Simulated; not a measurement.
Input:

Input:
```yaml
crystal:
  periodic: [false, false, false]
  atoms:
    - {symbol: C, position_ang: [-0.55287434, 0.11927273, -0.19018522]}
    - {symbol: O, position_ang: [0.68316887, -0.14339306, 0.12043022]}
    - {symbol: H, position_ang: [-1.25806185, -0.68732560, 0.05739851]}
    - {symbol: H, position_ang: [-0.89004310, 1.11883370, 0.12027106]}
basis:
  gaussian:
    orbitals: 6-31G*
magnetization: {spin_polarized: true, initial_magnetization: 2}
correlation: {method: ccsd_t, electrons: outside_noble_gas}
```

**Question.** Which total energy does the run end on?

**Answer.** -114.07450 Eh (CCSD(T)/6-31G*).
